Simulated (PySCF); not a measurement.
Gas-phase reaction: 2 CH₃SiF₃ + 3 CH₂CHF → 2 CH₃SiH + C₃H₄ (allene) + 3 CHF₃

Energies from PySCF (xtb for GFN2), thermal terms from the rigid-rotor harmonic-oscillator model, ideal gas at 1 bar. † marks an energy on the PBE0/def2-TZVP geometry and frequencies; other levels use their own. MP2 freezes the core. All species are closed-shell singlets. B3LYP is the form with VWN-RPA correlation. CH₃SiH: computed as isolated molecules; such fragments, hydroxides, amides, oligomers or adducts are transient or little studied in the gas. MP2 isn't extrapolated to the basis-set limit.

```json
[
 {"level": "B3LYP/def2-TZVP†", "ΔH°(298 K), kJ": "…"},
 {"level": "BLYP/def2-TZVP†", "ΔH°(298 K), kJ": "…"},
 {"level": "GFN2-xTB", "ΔH°(298 K), kJ": "1239"},
 {"level": "HF/def2-TZVP†", "ΔH°(298 K), kJ": "…"},
 {"level": "M06-2X/def2-TZVP†", "ΔH°(298 K), kJ": "1458"},
 {"level": "MP2/def2-SVP†", "ΔH°(298 K), kJ": "1334"},
 {"level": "MP2/def2-TZVPP†", "ΔH°(298 K), kJ": "1518"},
 {"level": "PBE0/def2-SVP†", "ΔH°(298 K), kJ": "1233"},
 {"level": "PBE0/def2-TZVP", "ΔH°(298 K), kJ": "1403"},
 {"level": "r2SCAN/def2-TZVP†", "ΔH°(298 K), kJ": "…"}
]
```

Task: What belongs in the gaps?

Result: 
- B3LYP/def2-TZVP†, ΔH°(298 K), kJ: 1430
- BLYP/def2-TZVP†, ΔH°(298 K), kJ: 1396
- HF/def2-TZVP†, ΔH°(298 K), kJ: 1453
- r2SCAN/def2-TZVP†, ΔH°(298 K), kJ: 1464
